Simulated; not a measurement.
A made-up structure of C2H2S2, closed shell:

```
6
angstrom
C 1.7065 0.5676 -0.0173
C 0.7590 -0.1214 0.2655
S -0.5017 -1.1135 0.7523
S -1.9611 -0.7850 -0.6565
H 2.5414 1.1752 -0.2758
H 1.9074 0.3639 1.0034
```

It is relaxed with PBE-D4/def2-SVP and then PBE0-D4/def2-TZVP. Atoms count as bonded within 1.22 times the sum of their covalent radii (H–H: 0.88 Å). The end point is not checked to be a true minimum.

(1) Does its bonding change? (A judgement: the text doesn't fix the answer.)

Results:

(1) By the calculation: No: no bond forms or breaks.

Where it ends: The first stage lowers the energy by 2.78 eV in 14 steps. It ends as C₂H₂S₂ ([CH2][C][S][S]):
| atom | x (Å) | y (Å) | z (Å) |
| --- | --- | --- | --- |
| C1 | 1.7638 | 0.5579 | 0.3371 |
| C2 | 0.7713 | -0.2724 | 0.2469 |
| S3 | -0.3747 | -1.3583 | 0.1698 |
| S4 | -2.0944 | -0.6857 | -0.4318 |
| H5 | 2.4283 | 0.7367 | -0.5055 |
| H6 | 1.9571 | 1.1086 | 1.2551 |

Labels in which every atom is bracketed show which atoms are joined, not bond orders.

For scale, one of the runs: PBE0-D4/def2-TZVP relaxation, 148 basis functions, launched by `dft run in.yaml --threads 2 --pin off --events-out ev --progress --plain --max-ram 4352MiB`. Hardware: 2 CPU threads of an Arm Neoverse V1, shared host. Wall time about 25 s.
